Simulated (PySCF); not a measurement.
# MP2/STO-3G run of C3H4F2 (SMILES C/C(F)=C/F)

Aim: the vertical ionisation energy of C3H4F2 at MP2/STO-3G, from 2 runs. 

Program for the calculation: PySCF 2.14.0.

### 1 The structure to begin with

C3H4F2: 9 atoms, total charge 0, spin state singlet. SMILES: `C/C(F)=C/F`. The shape is that of a PBE0-D4/def2-TZVP optimisation.

Bond lengths: C1–C2 1.478 Å, C2–F3 1.339 Å, C2–C4 1.324 Å, C4–F5 1.333 Å, C1–H6 1.093 Å, C1–H7 1.093 Å, C1–H8 1.090 Å, C4–H9 1.081 Å. Some angles: C1–C2–F3 114.4°, C1–C2–C4 126.0°, F3–C2–C4 119.7°, C2–C4–F5 122.3°, C2–C1–H6 110.5°, C2–C1–H7 110.5°, C2–C1–H8 110.6°, C2–C4–H9 123.1°, F5–C4–H9 114.6°, H6–C1–H7 107.8°.

### 2 A single-point energy at MP2/STO-3G

run.py reads:

```python
from pyscf import gto, mp

mol = gto.M(
    atom=[
    ('C', (0.766000, -0.538500, 0.678800)),
    ('C', (0.118800, 0.302000, -0.350000)),
    ('F', (0.973700, 0.962100, -1.142100)),
    ('C', (-1.184900, 0.440400, -0.533100)),
    ('F', (-1.690600, 1.221500, -1.488200)),
    ('H', (1.405700, -1.291600, 0.210700)),
    ('H', (1.392600, 0.072900, 1.333800)),
    ('H', (0.016700, -1.045800, 1.286400)),
    ('H', (-1.924000, -0.065400, 0.072700)),
],
    max_memory=1860,
    verbose=4,
    charge=0,
    spin=0,
    basis='sto-3g',
)

myscf = mol.RHF()
myscf.conv_tol = 1e-10
myscf.kernel()
if not myscf.converged:
    myscf = myscf.newton().run(myscf.mo_coeff, myscf.mo_occ)

pt = mp.MP2(myscf, frozen=5).run()
e_final = pt.e_tot
print(f'total energy: {e_final:.8f} hartree')
```

Launch:

```
$ OMP_NUM_THREADS=1 python run.py
```

Standard output:

```text
PySCF version 2.14.0

[INPUT] num. atoms = 9
[INPUT] num. electrons = 40
[INPUT] charge = 0
[INPUT] spin (= nelec alpha-beta = 2S) = 0
[INPUT] symmetry False subgroup None
[INPUT] Mole.unit = angstrom
[INPUT] Symbol           X                Y                Z      unit          X                Y                Z       unit  Magmom
[INPUT]  1 C      0.766000000000  -0.538500000000   0.678800000000 AA    1.447530211417  -1.017617518078   1.282746093355 Bohr   0.0
[INPUT]  2 C      0.118800000000   0.302000000000  -0.350000000000 AA    0.224499463598   0.570697289619  -0.661404143598 Bohr   0.0
[INPUT]  3 F      0.973700000000   0.962100000000  -1.142100000000 AA    1.840026327489   1.818105504444  -2.158256206866 Bohr   0.0
[INPUT]  4 C     -1.184900000000   0.440400000000  -0.533100000000 AA   -2.239136484997   0.832235385258  -1.007412997006 Bohr   0.0
[INPUT]  5 F     -1.690600000000   1.221500000000  -1.488200000000 AA   -3.194770986190   2.308300461156  -2.812290418578 Bohr   0.0
[INPUT]  6 H      1.405700000000  -1.291600000000   0.210700000000 AA    2.656388013301  -2.440770262488   0.398165294446 Bohr   0.0
[INPUT]  7 H      1.392600000000   0.072900000000   1.333800000000 AA    2.631632601069   0.137761034481   2.520516704945 Bohr   0.0
[INPUT]  8 H      0.016700000000  -1.045800000000   1.286400000000 AA    0.031558426280  -1.976275581070   2.430943686640 Bohr   0.0
[INPUT]  9 H     -1.924000000000  -0.065400000000   0.072700000000 AA   -3.635833063663  -0.123588088547   0.137383089256 Bohr   0.0

nuclear repulsion = 173.563455389551
number of shells = 19
number of NR pGTOs = 87
number of NR cGTOs = 29
basis = sto-3g
ecp = {}

******** <class 'pyscf.scf.hf.RHF'> ********
method = RHF
initial guess = minao
damping factor = 0
level_shift factor = 0
DIIS = <class 'pyscf.scf.diis.CDIIS'>
diis_start_cycle = 1
diis_space = 8
diis_damp = 0
SCF conv_tol = 1e-10
SCF conv_tol_grad = None
SCF max_cycles = 50
direct_scf = True
direct_scf_tol = 1e-13
Set gradient conv threshold to 1e-05
Initial guess from minao.
init E= -311.416759367673
  HOMO = -0.170476596271616  LUMO = 0.198922515291376  gap/eV = 10.05186
cycle= 1 E= -310.455003327465  delta_E= 0.962  |g|= 0.527  |ddm|= 3.75
  HOMO = -0.263792101807398  LUMO = 0.250174864142519  gap/eV = 13.98575
cycle= 2 E= -310.561373250404  delta_E= -0.106  |g|= 0.154  |ddm|= 0.928
  HOMO = -0.263972669523494  LUMO = 0.317665926492036  gap/eV = 15.82719
cycle= 3 E= -310.569992808175  delta_E= -0.00862  |g|= 0.0387  |ddm|= 0.235
  HOMO = -0.273452106505343  LUMO = 0.312689629605742  gap/eV = 15.94973
cycle= 4 E= -310.570914335139  delta_E= -0.000922  |g|= 0.00779  |ddm|= 0.0922
  HOMO = -0.27320898027827  LUMO = 0.313828181014936  gap/eV = 15.97409
cycle= 5 E= -310.570953626604  delta_E= -3.93e-05  |g|= 0.00297  |ddm|= 0.017
  HOMO = -0.27320837064049  LUMO = 0.31420313169008  gap/eV = 15.98428
cycle= 6 E= -310.570958764402  delta_E= -5.14e-06  |g|= 0.000419  |ddm|= 0.0066
  HOMO = -0.273384498871288  LUMO = 0.314118753004517  gap/eV = 15.98678
cycle= 7 E= -310.570958859059  delta_E= -9.47e-08  |g|= 4.23e-05  |ddm|= 0.000948
  HOMO = -0.273389197748109  LUMO = 0.314115244671485  gap/eV = 15.98681
cycle= 8 E= -310.570958860133  delta_E= -1.07e-09  |g|= 1.01e-05  |ddm|= 0.000105
  HOMO = -0.273389585929661  LUMO = 0.314115172500038  gap/eV = 15.98682
cycle= 9 E= -310.570958860184  delta_E= -5.1e-11  |g|= 3.99e-06  |ddm|= 1.96e-05
  HOMO = -0.273389401971459  LUMO = 0.314115390172587  gap/eV = 15.98682
Extra cycle  E= -310.570958860192  delta_E= -8.41e-12  |g|= 1.52e-06  |ddm|= 7.17e-06
converged SCF energy = -310.570958860192

******** <class 'pyscf.mp.mp2.RMP2'> ********
nocc = 15, nmo = 24
frozen orbitals 5
E(RMP2) = -310.76734984968  E_corr = -0.196390989487405
E(SCS-RMP2) = -310.781377115865  E_corr = -0.210418255672747
E_corr(same-spin) = -0.0291356904370833
E_corr(oppo-spin) = -0.167255299050322
total energy: -310.76734985 hartree
```

Wall time 0.82 s (1 thread of Arm Neoverse V1, shared host); peak memory 0.12 GiB.

### 3 The doublet cation, same level

input.py reads:

```python
from pyscf import gto, mp

molecule = gto.M(
    atom='''
C    0.766000  -0.538500   0.678800
C    0.118800   0.302000  -0.350000
F    0.973700   0.962100  -1.142100
C   -1.184900   0.440400  -0.533100
F   -1.690600   1.221500  -1.488200
H    1.405700  -1.291600   0.210700
H    1.392600   0.072900   1.333800
H    0.016700  -1.045800   1.286400
H   -1.924000  -0.065400   0.072700
''',
    basis='sto-3g',
    spin=1,
    verbose=3,
    charge=1,
    max_memory=1860,
)

mf = molecule.UHF()
mf.conv_tol = 1e-10
mf.kernel()
if not mf.converged:
    mf = mf.newton().run(mf.mo_coeff, mf.mo_occ)

pt = mp.MP2(mf, frozen=5).run()
energy = pt.e_tot
print('Final energy', energy)
```

Launch:

```
$ OMP_NUM_THREADS=1 python input.py
```

Standard output:

```text
converged SCF energy = -310.3230334873  <S^2> = 0.75460403  2S+1 = 2.0045987
E(UMP2) = -310.525442430753  E_corr = -0.202408943452111
E(SCS-UMP2) = -310.532639738395  E_corr = -0.209606251094172
Final energy -310.52544243075255
```

It took 0.93 s on 1 thread of Arm Neoverse V1, shared host; peak memory 0.12 GiB.

### 4 Outcome

At MP2/STO-3G, 5 core orbitals frozen:

| quantity | value |
| --- | --- |
| singlet C3H4F2: total energy | -310.76735 Eh |
| singlet C3H4F2: dipole moment (Hartree–Fock density) | 1.87 D |
| singlet C3H4F2: HOMO energy (Hartree–Fock orbitals) | -7.44 eV |
| singlet C3H4F2: LUMO energy (Hartree–Fock orbitals) | 8.55 eV |
| singlet C3H4F2: HOMO–LUMO gap (Hartree–Fock orbitals) | 15.99 eV |
| singlet C3H4F2: correlation energy (5 core orbitals frozen) | -196.4 mEh |
| doublet cation: total energy | -310.52544 Eh |
| doublet cation: HOMO energy (Hartree–Fock orbitals) (highest over α and β) | -17.53 eV |
| doublet cation: LUMO energy (Hartree–Fock orbitals) (lowest over α and β) | -6.04 eV |
| doublet cation: correlation energy (5 core orbitals frozen) | -202.4 mEh |
| doublet cation: ⟨S²⟩ of the reference determinant | 0.755 |
| vertical ionisation energy (to the doublet cation) | 6.583 eV |

The vertical ionisation energy comes to 6.58 eV (635 kJ/mol). In a minimal basis such a difference can be off by several eV, whatever the method. Mulliken charges (doublet cation) of the mean-field density run from -0.21 on C1 to +0.31 on C2; they depend strongly on the basis.
